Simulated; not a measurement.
# CHNS: geometry and frequencies at several levels

Aim: geometry and frequencies at several levels, for CHNS, with the cost of each level.

Computed with an electronic-structure code (the levels named in each step, unless a step's input says otherwise).

**1. The starting structure**

Bond lengths: C1–N2 1.166 Å, N2–S3 1.652 Å, S3–H4 1.344 Å. Angles: C1–N2–S3 177.4°, N2–S3–H4 94.6°.

Coordinates:

```xyz
4

C     1.7838   -0.4743    0.1863
N     0.6601   -0.1840    0.0777
S    -0.9126    0.2761   -0.1287
H    -1.3962   -0.5738    0.7928
```

**2. A rough first relaxation, PBE-D4/def2-SVP**

This run stands in another session on the same molecule. It ended at:

```xyz
4

C     1.8296   -0.4665    0.1715
N     0.6680   -0.1961    0.0882
S    -0.9195    0.2801   -0.1315
H    -1.4430   -0.5734    0.8000
```

**3. Relaxation, HF/STO-3G**

The input, input.yaml:

```yaml
crystal:
  periodic: [false, false, false]
  atoms:
    - { symbol: C, position_ang: [1.82955495, -0.46654551, 0.17149792] }
    - { symbol: "N", position_ang: [0.66802596, -0.1960816, 0.08821405] }
    - { symbol: S, position_ang: [-0.91950135, 0.2800736, -0.13146626] }
    - { symbol: H, position_ang: [-1.44295956, -0.57344648, 0.79995429] }
basis:
  gaussian: { orbitals: STO-3G }
hamiltonian:
  xc: hf
relax:
  f_tol: 0.002
  max_steps: 150
```

Started as:

```sh
dft run input.yaml --threads 2 --pin off --max-ram 5120MiB --backend cpu --events-out ev --progress --plain --runs-dir out
```

Standard output, shortened:

```text
Warning: RAYON_NUM_THREADS=2 ignored (pool sized by the plan → 2); use --threads N
[...]
Functional definition: HF
[...]
273 factors; integrals over basis functions are off by at most 6.2e-6 eV
[...]
mean field -13192.64995690 eV, -484.8209436167 hartree, gradient 2.8e-5 eV, S^2 0.000000; 0 other end points of the search recorded, 0 dependent functions left out
[...]
reference -13192.64995690 eV, -484.8209436167 hartree; 15, 15 occupied and 5, 5 virtual orbitals, 273 factors
relax step   1: F+E_penalty+E_count = -13192.64995690 eV  Δ(F+E_penalty+E_count) = +0.000e0 eV  max|allowed force component| = 3.695e0 eV/Å  Δτ_max = 0.0000 Å  (29 SCF iters, accepted)
[...]
relax step   7: F+E_penalty+E_count = -13192.70844228 eV  Δ(F+E_penalty+E_count) = -1.253e-5 eV  max|allowed force component| = 8.058e-3 eV/Å  Δτ_max = 0.0015 Å  (28 SCF iters, accepted)
[...]
relax step   8: F+E_penalty+E_count = -13192.70844655 eV  Δ(F+E_penalty+E_count) = -4.274e-6 eV  max|allowed force component| = 1.330e-4 eV/Å  Δτ_max = 0.0007 Å  (28 SCF iters, accepted)
273 factors; integrals over basis functions are off by at most 6.6e-6 eV
[...]
mean field -13192.70844655 eV, -484.8230930719 hartree, gradient 8.4e-6 eV, S^2 0.000000; 1 other end points of the search recorded, 0 dependent functions left out
[...]
reference -13192.70844655 eV, -484.8230930719 hartree; 15, 15 occupied and 5, 5 virtual orbitals, 273 factors
Total energy: -13192.70844655 eV, -484.8230930719 hartree
Atom 0 at     1.812840    -0.470757     0.178359 Å, force     0.000003    -0.000012     0.000011 eV/Å
Atom 1 at     0.675906    -0.195548     0.086410 Å, force    -0.000133    -0.000002     0.000024 eV/Å
Atom 2 at    -0.936292     0.278854    -0.127570 Å, force     0.000054     0.000073    -0.000082 eV/Å
Atom 3 at    -1.417333    -0.568549     0.791000 Å, force     0.000076    -0.000059     0.000046 eV/Å
Dipole moment:    -0.629176     0.036773     0.063879 e Å
```

Wall time 1.4 s (2 threads of Intel Xeon 6975P-C (Granite Rapids), shared host); peak memory 0.12 GiB.

Step by step:

| step | energy from step 1 (eV) | largest force component (eV/Å) |
| --- | --- | --- |
| 1 | 0.0000 | 3.6954 |
| 2 | -0.0535 | 0.8759 |
| 3 | -0.0582 | 0.0844 |
| 4 | -0.0583 | 0.0230 |
| 5 | -0.0584 | 0.0220 |
| 6 | -0.0585 | 0.0244 |
| 7 | -0.0585 | 0.0081 |
| 8 | -0.0585 | 0.0001 |

Step 1 is the start.

Before: Bond lengths: C1–N2 1.196 Å, N2–S3 1.672 Å, S3–H4 1.367 Å. Angles: C1–N2–S3 175.0°, N2–S3–H4 95.5°.

After: Bond lengths: C1–N2 1.173 Å, N2–S3 1.694 Å, S3–H4 1.339 Å. Angles: C1–N2–S3 176.1°, N2–S3–H4 94.5°.

**4. Frequencies, HF/STO-3G**

The input, input.yaml:

```yaml
crystal:
  periodic: [false, false, false]
  atoms:
    - { symbol: C, position_ang: [1.81283999, -0.47075729, 0.17835944] }
    - { symbol: "N", position_ang: [0.67590561, -0.19554837, 0.08641005] }
    - { symbol: S, position_ang: [-0.93629216, 0.27885427, -0.12756969] }
    - { symbol: H, position_ang: [-1.41733344, -0.5685486, 0.79100019] }
basis:
  gaussian: { orbitals: STO-3G }
hamiltonian:
  xc: hf
phonons: {}
```

Started as:

```sh
dft run input.yaml --threads 2 --pin off --max-ram 5120MiB --backend cpu --events-out ev --progress --plain --runs-dir out
```

Standard output, shortened:

```text
Warning: RAYON_NUM_THREADS=2 ignored (pool sized by the plan → 2); use --threads N
[...]
[... 1 set-up line as earlier in the session ...]
[...]
272 factors; integrals over basis functions are off by at most 7.8e-6 eV
[...]
mean field -13192.70844207 eV, -484.8230929070 hartree, gradient 2.6e-5 eV, S^2 0.000000; 0 other end points of the search recorded, 0 dependent functions left out
[...]
reference -13192.70844207 eV, -484.8230929070 hartree; 15, 15 occupied and 5, 5 virtual orbitals, 272 factors
[...]
272 factors; integrals over basis functions are off by at most 7.8e-6 eV
[...]
mean field -13192.70841599 eV, -484.8230919488 hartree, gradient 1.9e-6 eV, S^2 0.000000; 0 other end points of the search recorded, 0 dependent functions left out
[...]
reference -13192.70841599 eV, -484.8230919488 hartree; 15, 15 occupied and 5, 5 virtual orbitals, 272 factors
[...]
272 factors; integrals over basis functions are off by at most 7.8e-6 eV
[...]
reference -13192.70842754 eV, -484.8230923732 hartree; 15, 15 occupied and 5, 5 virtual orbitals, 272 factors
[...]
272 factors; integrals over basis functions are off by at most 7.7e-6 eV
[...]
mean field -13192.70842720 eV, -484.8230923607 hartree, gradient 1.9e-6 eV, S^2 0.000000; 0 other end points of the search recorded, 0 dependent functions left out
[...]
reference -13192.70842720 eV, -484.8230923607 hartree; 15, 15 occupied and 5, 5 virtual orbitals, 272 factors
Total energy: -13192.70844207 eV, -484.8230929070 hartree
Atom 0 at     1.812840    -0.470757     0.178359 Å, force     0.000003    -0.000012     0.000011 eV/Å
Atom 1 at     0.675906    -0.195548     0.086410 Å, force    -0.000134    -0.000003     0.000024 eV/Å
Atom 2 at    -0.936292     0.278854    -0.127570 Å, force     0.000054     0.000074    -0.000082 eV/Å
Atom 3 at    -1.417333    -0.568549     0.791000 Å, force     0.000077    -0.000059     0.000047 eV/Å
Dipole moment:    -0.629175     0.036773     0.063878 e Å
Vibrations: 295.01 333.44 824.16 1247.68 2548.32 3240.46 cm⁻¹, zero-point energy 0.526255 eV
```

Wall time 1 s (2 threads of Intel Xeon 6975P-C (Granite Rapids), shared host); peak memory 0.081 GiB.

Harmonic frequencies (cm⁻¹; negative: imaginary): 295, 333, 824, 1248, 2548, 3240.

**5. Relaxation, HF/6-31G***

The input, input.yaml:

```yaml
crystal:
  periodic: [false, false, false]
  atoms:
    - { symbol: C, position_ang: [1.82955495, -0.46654551, 0.17149792] }
    - { symbol: "N", position_ang: [0.66802596, -0.1960816, 0.08821405] }
    - { symbol: S, position_ang: [-0.91950135, 0.2800736, -0.13146626] }
    - { symbol: H, position_ang: [-1.44295956, -0.57344648, 0.79995429] }
basis:
  gaussian: { orbitals: "6-31G*" }
hamiltonian:
  xc: hf
relax:
  f_tol: 0.002
  max_steps: 150
```

Started as:

```sh
dft run input.yaml --threads 2 --pin off --max-ram 5120MiB --backend cpu --events-out ev --progress --plain --runs-dir out
```

Standard output, shortened:

```text
Warning: RAYON_NUM_THREADS=2 ignored (pool sized by the plan → 2); use --threads N
[...]
[... 1 set-up line as earlier in the session ...]
[...]
530 factors; integrals over basis functions are off by at most 4.9e-4 eV
[...]
mean field -13342.76330344 eV, -490.3375073516 hartree, gradient 9.7e-6 eV, S^2 0.000000; 0 other end points of the search recorded, 0 dependent functions left out
[...]
reference -13342.76330344 eV, -490.3375073516 hartree; 15, 15 occupied and 36, 36 virtual orbitals, 530 factors
relax step   1: F+E_penalty+E_count = -13342.76330344 eV  Δ(F+E_penalty+E_count) = +0.000e0 eV  max|allowed force component| = 4.071e0 eV/Å  Δτ_max = 0.0000 Å  (30 SCF iters, accepted)
[...]
relax step   6: F+E_penalty+E_count = -13342.87156215 eV  Δ(F+E_penalty+E_count) = -2.332e-5 eV  max|allowed force component| = 3.150e-3 eV/Å  Δτ_max = 0.0019 Å  (28 SCF iters, accepted)
[...]
relax step   7: F+E_penalty+E_count = -13342.87156858 eV  Δ(F+E_penalty+E_count) = -6.436e-6 eV  max|allowed force component| = 1.006e-3 eV/Å  Δτ_max = 0.0016 Å  (26 SCF iters, accepted)
530 factors; integrals over basis functions are off by at most 4.5e-4 eV
mean field -13342.87156858 eV, -490.3414860222 hartree, gradient 9.0e-5 eV, S^2 0.000000; 1 other end points of the search recorded, 0 dependent functions left out
[...]
reference -13342.87156858 eV, -490.3414860222 hartree; 15, 15 occupied and 36, 36 virtual orbitals, 530 factors
Total energy: -13342.87156858 eV, -490.3414860222 hartree
Atom 0 at     1.800676    -0.455766     0.165409 Å, force     0.000417     0.000060    -0.000130 eV/Å
Atom 1 at     0.671160    -0.205479     0.097031 Å, force    -0.001006    -0.000345     0.000510 eV/Å
Atom 2 at    -0.909389     0.263874    -0.116981 Å, force     0.000243     0.000807    -0.000843 eV/Å
Atom 3 at    -1.427326    -0.558629     0.782741 Å, force     0.000346    -0.000522     0.000463 eV/Å
Dipole moment:    -0.598132    -0.004582     0.100006 e Å
```

Run time: 2 s. Hardware: 2 threads of Intel Xeon 6975P-C (Granite Rapids), shared host; peak memory 0.12 GiB.

Step by step:

```
step  E - E(step 1) (eV)  largest force component (eV/Å)
   1              0.0000                          4.0709
   2             -0.1045                          0.5731
   3             -0.1081                          0.0876
   4             -0.1082                          0.0301
   5             -0.1082                          0.0081
   6             -0.1083                          0.0032
   7             -0.1083                          0.0010
```

Step 1 is the start.

Before: Bond lengths: C1–N2 1.196 Å, N2–S3 1.672 Å, S3–H4 1.367 Å. Angles: C1–N2–S3 175.0°, N2–S3–H4 95.5°.

After: Bond lengths: C1–N2 1.159 Å, N2–S3 1.663 Å, S3–H4 1.324 Å. Angles: C1–N2–S3 174.3°, N2–S3–H4 96.3°.

**6. Frequencies, HF/6-31G***

The input, input.yaml:

```yaml
crystal:
  periodic: [false, false, false]
  atoms:
    - { symbol: C, position_ang: [1.8006757, -0.45576594, 0.16540936] }
    - { symbol: "N", position_ang: [0.67115957, -0.2054791, 0.09703104] }
    - { symbol: S, position_ang: [-0.90938896, 0.26387379, -0.11698122] }
    - { symbol: H, position_ang: [-1.42732631, -0.55862874, 0.78274082] }
basis:
  gaussian: { orbitals: "6-31G*" }
hamiltonian:
  xc: hf
phonons: {}
```

Started as:

```sh
dft run input.yaml --threads 2 --pin off --max-ram 5120MiB --backend cpu --events-out ev --progress --plain --runs-dir out
```

Standard output, shortened:

```text
Warning: RAYON_NUM_THREADS=2 ignored (pool sized by the plan → 2); use --threads N
[...]
[... 1 set-up line as earlier in the session ...]
[...]
526 factors; integrals over basis functions are off by at most 4.6e-4 eV
[...]
mean field -13342.87155682 eV, -490.3414855899 hartree, gradient 2.4e-5 eV, S^2 0.000000; 0 other end points of the search recorded, 0 dependent functions left out
[...]
reference -13342.87155682 eV, -490.3414855899 hartree; 15, 15 occupied and 36, 36 virtual orbitals, 526 factors
[...]
526 factors; integrals over basis functions are off by at most 4.6e-4 eV
[...]
mean field -13342.87153923 eV, -490.3414849436 hartree, gradient 9.4e-7 eV, S^2 0.000000; 0 other end points of the search recorded, 0 dependent functions left out
[...]
reference -13342.87153923 eV, -490.3414849436 hartree; 15, 15 occupied and 36, 36 virtual orbitals, 526 factors
[...]
526 factors; integrals over basis functions are off by at most 4.6e-4 eV
[...]
reference -13342.87154426 eV, -490.3414851282 hartree; 15, 15 occupied and 36, 36 virtual orbitals, 526 factors
[...]
526 factors; integrals over basis functions are off by at most 4.6e-4 eV
mean field -13342.87154292 eV, -490.3414850793 hartree, gradient 2.6e-6 eV, S^2 0.000000; 0 other end points of the search recorded, 0 dependent functions left out
[...]
reference -13342.87154292 eV, -490.3414850793 hartree; 15, 15 occupied and 36, 36 virtual orbitals, 526 factors
Total energy: -13342.87155682 eV, -490.3414855899 hartree
Atom 0 at     1.800676    -0.455766     0.165409 Å, force     0.000403     0.000068    -0.000132 eV/Å
Atom 1 at     0.671160    -0.205479     0.097031 Å, force    -0.001012    -0.000356     0.000515 eV/Å
Atom 2 at    -0.909389     0.263874    -0.116981 Å, force     0.000249     0.000802    -0.000836 eV/Å
Atom 3 at    -1.427326    -0.558629     0.782741 Å, force     0.000360    -0.000514     0.000453 eV/Å
Dipole moment:    -0.598133    -0.004582     0.100006 e Å
Vibrations: 238.96 296.04 761.43 1154.21 2386.01 2929.50 cm⁻¹, zero-point energy 0.481440 eV
```

It took 2.8 s on 2 threads of Intel Xeon 6975P-C (Granite Rapids), shared host; peak memory 0.1 GiB.

Harmonic frequencies (cm⁻¹; negative: imaginary): 239, 296, 761, 1154, 2386, 2929.

**7. Relaxation, LDA/def2-SVP**

The input, input.yaml:

```yaml
crystal:
  periodic: [false, false, false]
  atoms:
    - { symbol: C, position_ang: [1.82955495, -0.46654551, 0.17149792] }
    - { symbol: "N", position_ang: [0.66802596, -0.1960816, 0.08821405] }
    - { symbol: S, position_ang: [-0.91950135, 0.2800736, -0.13146626] }
    - { symbol: H, position_ang: [-1.44295956, -0.57344648, 0.79995429] }
basis:
  gaussian: { orbitals: def2-SVP }
hamiltonian:
  xc: lda
relax:
  f_tol: 0.002
  max_steps: 150
```

Started as:

```sh
dft run input.yaml --threads 2 --pin off --max-ram 5120MiB --backend cpu --events-out ev --progress --plain --runs-dir out
```

Standard output, shortened:

```text
Warning: RAYON_NUM_THREADS=2 ignored (pool sized by the plan → 2); use --threads N
[...]
Functional definition: SPW92
[...]
593 factors; their error is unknown
[...]
mean field -13311.76716438 eV, -489.1984202512 hartree, gradient 5.9e-5 eV, S^2 0.000000; 0 other end points of the search recorded, 0 dependent functions left out
[...]
reference -13311.76718355 eV, -489.1984209554 hartree; 15, 15 occupied and 36, 36 virtual orbitals, 593 factors
relax step   1: F+E_penalty+E_count = -13311.76716438 eV  Δ(F+E_penalty+E_count) = +0.000e0 eV  max|allowed force component| = 6.740e-1 eV/Å  Δτ_max = 0.0000 Å  (24 SCF iters, accepted)
[...]
relax step   5: F+E_penalty+E_count = -13311.77622800 eV  Δ(F+E_penalty+E_count) = -3.485e-6 eV  max|allowed force component| = 4.713e-3 eV/Å  Δτ_max = 0.0007 Å  (18 SCF iters, accepted)
[...]
relax step   6: F+E_penalty+E_count = -13311.77623615 eV  Δ(F+E_penalty+E_count) = -8.151e-6 eV  max|allowed force component| = 7.721e-4 eV/Å  Δτ_max = 0.0016 Å  (21 SCF iters, accepted)
593 factors; their error is unknown
mean field -13311.77623615 eV, -489.1987536325 hartree, gradient 2.7e-5 eV, S^2 0.000000; 1 other end points of the search recorded, 0 dependent functions left out
[...]
reference -13311.77625524 eV, -489.1987543342 hartree; 15, 15 occupied and 36, 36 virtual orbitals, 593 factors
Total energy: -13311.77625524 eV, -489.1987543342 hartree
Atom 0 at     1.815770    -0.463776     0.170958 Å, force    -0.000443     0.000268    -0.000204 eV/Å
Atom 1 at     0.660399    -0.195942     0.089273 Å, force     0.000592    -0.000299     0.000218 eV/Å
Atom 2 at    -0.904742     0.278153    -0.131906 Å, force    -0.000362    -0.000711     0.000758 eV/Å
Atom 3 at    -1.436307    -0.574434     0.799875 Å, force     0.000213     0.000742    -0.000772 eV/Å
Dipole moment:    -0.742237     0.026498     0.092129 e Å
```

Run time: 1.4 s. Hardware: 2 threads of Intel Xeon 6975P-C (Granite Rapids), shared host; peak memory 0.13 GiB.

Step by step:

```csv
step,energy from step 1 (eV),largest force component (eV/Å)
1,0.0000,0.6740
2,-0.0067,0.3469
3,-0.0090,0.0545
4,-0.0091,0.0078
5,-0.0091,0.0047
6,-0.0091,0.0008
```

Step 1 is the start.

Before: Bond lengths: C1–N2 1.196 Å, N2–S3 1.672 Å, S3–H4 1.367 Å. Angles: C1–N2–S3 175.0°, N2–S3–H4 95.5°.

After: Bond lengths: C1–N2 1.189 Å, N2–S3 1.650 Å, S3–H4 1.370 Å. Angles: C1–N2–S3 174.7°, N2–S3–H4 95.6°.

**8. Frequencies, LDA/def2-SVP**

The input, input.yaml:

```yaml
crystal:
  periodic: [false, false, false]
  atoms:
    - { symbol: C, position_ang: [1.81577017, -0.46377569, 0.17095769] }
    - { symbol: "N", position_ang: [0.66039867, -0.19594235, 0.08927345] }
    - { symbol: S, position_ang: [-0.90474195, 0.27815253, -0.1319064] }
    - { symbol: H, position_ang: [-1.43630689, -0.57443448, 0.79987526] }
basis:
  gaussian: { orbitals: def2-SVP }
hamiltonian:
  xc: lda
phonons: {}
```

Started as:

```sh
dft run input.yaml --threads 2 --pin off --max-ram 5120MiB --backend cpu --events-out ev --progress --plain --runs-dir out
```

Standard output, shortened:

```text
Warning: RAYON_NUM_THREADS=2 ignored (pool sized by the plan → 2); use --threads N
[...]
[... 1 set-up line as earlier in the session ...]
[...]
593 factors; their error is unknown
[...]
mean field -13311.77623616 eV, -489.1987536327 hartree, gradient 2.0e-5 eV, S^2 0.000000; 0 other end points of the search recorded, 0 dependent functions left out
[...]
reference -13311.77625525 eV, -489.1987543344 hartree; 15, 15 occupied and 36, 36 virtual orbitals, 593 factors
[...]
593 factors; their error is unknown
mean field -13311.77622033 eV, -489.1987530513 hartree, gradient 8.7e-7 eV, S^2 0.000000; 0 other end points of the search recorded, 0 dependent functions left out
[...]
reference -13311.77623942 eV, -489.1987537528 hartree; 15, 15 occupied and 36, 36 virtual orbitals, 593 factors
[...]
593 factors; their error is unknown
[...]
reference -13311.77624605 eV, -489.1987539965 hartree; 15, 15 occupied and 36, 36 virtual orbitals, 593 factors
[...]
593 factors; their error is unknown
mean field -13311.77622617 eV, -489.1987532656 hartree, gradient 1.0e-6 eV, S^2 0.000000; 0 other end points of the search recorded, 0 dependent functions left out
[...]
reference -13311.77624526 eV, -489.1987539673 hartree; 15, 15 occupied and 36, 36 virtual orbitals, 593 factors
Total energy: -13311.77625525 eV, -489.1987543344 hartree
Atom 0 at     1.815770    -0.463776     0.170958 Å, force    -0.000441     0.000274    -0.000202 eV/Å
Atom 1 at     0.660399    -0.195942     0.089273 Å, force     0.000590    -0.000310     0.000214 eV/Å
Atom 2 at    -0.904742     0.278153    -0.131906 Å, force    -0.000362    -0.000709     0.000762 eV/Å
Atom 3 at    -1.436307    -0.574434     0.799875 Å, force     0.000213     0.000744    -0.000773 eV/Å
Dipole moment:    -0.742237     0.026498     0.092129 e Å
Vibrations: 264.61 325.87 718.64 971.72 2122.82 2560.60 cm⁻¹, zero-point energy 0.431729 eV
```

Run time: 2.1 s. Hardware: 2 threads of Intel Xeon 6975P-C (Granite Rapids), shared host; peak memory 0.11 GiB.

Harmonic frequencies (cm⁻¹; negative: imaginary): 265, 326, 719, 972, 2123, 2561.

**9. Relaxation, PBE-D4/def2-SVP**

The input, input.yaml:

```yaml
crystal:
  periodic: [false, false, false]
  atoms:
    - { symbol: C, position_ang: [1.82955495, -0.46654551, 0.17149792] }
    - { symbol: "N", position_ang: [0.66802596, -0.1960816, 0.08821405] }
    - { symbol: S, position_ang: [-0.91950135, 0.2800736, -0.13146626] }
    - { symbol: H, position_ang: [-1.44295956, -0.57344648, 0.79995429] }
basis:
  gaussian: { orbitals: def2-SVP }
hamiltonian:
  xc: pbe
  dispersion: d4
relax:
  f_tol: 0.002
  max_steps: 150
```

Started as:

```sh
dft run input.yaml --threads 2 --pin off --max-ram 5120MiB --backend cpu --events-out ev --progress --plain --runs-dir out
```

Standard output, shortened:

```text
Warning: RAYON_NUM_THREADS=2 ignored (pool sized by the plan → 2); use --threads N
[...]
Functional definition: PBE
[...]
593 factors; their error is unknown
[...]
mean field -13363.30820985 eV, -491.0925187364 hartree, gradient 5.2e-5 eV, S^2 0.000000; 0 other end points of the search recorded, 0 dependent functions left out
[...]
reference -13363.30823042 eV, -491.0925194922 hartree; 15, 15 occupied and 36, 36 virtual orbitals, 593 factors
relax step   1: F+E_penalty+E_count = -13363.37660941 eV  Δ(F+E_penalty+E_count) = +0.000e0 eV  max|allowed force component| = 1.618e-2 eV/Å  Δτ_max = 0.0000 Å  (24 SCF iters, accepted)
[...]
relax step   5: F+E_penalty+E_count = -13363.37670886 eV  Δ(F+E_penalty+E_count) = -4.165e-5 eV  max|allowed force component| = 1.286e-2 eV/Å  Δτ_max = 0.0023 Å  (27 SCF iters, accepted)
[...]
relax step   6: F+E_penalty+E_count = -13363.37672587 eV  Δ(F+E_penalty+E_count) = -1.702e-5 eV  max|allowed force component| = 2.478e-4 eV/Å  Δτ_max = 0.0024 Å  (27 SCF iters, accepted)
593 factors; their error is unknown
mean field -13363.30833214 eV, -491.0925232303 hartree, gradient 2.2e-5 eV, S^2 0.000000; 1 other end points of the search recorded, 0 dependent functions left out
[...]
reference -13363.30835267 eV, -491.0925239850 hartree; 15, 15 occupied and 36, 36 virtual orbitals, 593 factors
Total energy: -13363.37674641 eV, -491.0950374085 hartree
Atom 0 at     1.832159    -0.462766     0.167337 Å, force     0.000076     0.000159    -0.000168 eV/Å
Atom 1 at     0.668042    -0.200663     0.092746 Å, force     0.000118    -0.000248     0.000223 eV/Å
Atom 2 at    -0.917290     0.279147    -0.130894 Å, force     0.000045     0.000173    -0.000177 eV/Å
Atom 3 at    -1.447791    -0.571719     0.799011 Å, force    -0.000239    -0.000085     0.000122 eV/Å
Dipole moment:    -0.717042     0.029061     0.085562 e Å
```

It took 1.9 s on 2 threads of Intel Xeon 6975P-C (Granite Rapids), shared host; peak memory 0.14 GiB.

Step by step:

| step | E - E(step 1) (eV) | largest force component (eV/Å) |
| --- | --- | --- |
| 1 | 0.0000 | 0.0162 |
| 2 | 0.0000 | 0.0141 |
| 3 | -0.0001 | 0.0139 |
| 4 | 0.0000 | 0.1563 |
| 5 | -0.0001 | 0.0129 |
| 6 | -0.0001 | 0.0002 |

Step 1 is the start. Step 4 was tried and not accepted.

Before: Bond lengths: C1–N2 1.196 Å, N2–S3 1.672 Å, S3–H4 1.367 Å. Angles: C1–N2–S3 175.0°, N2–S3–H4 95.5°.

After: Bond lengths: C1–N2 1.196 Å, N2–S3 1.671 Å, S3–H4 1.368 Å. Angles: C1–N2–S3 174.2°, N2–S3–H4 95.6°.

(Part 1 of 2 ends here.)
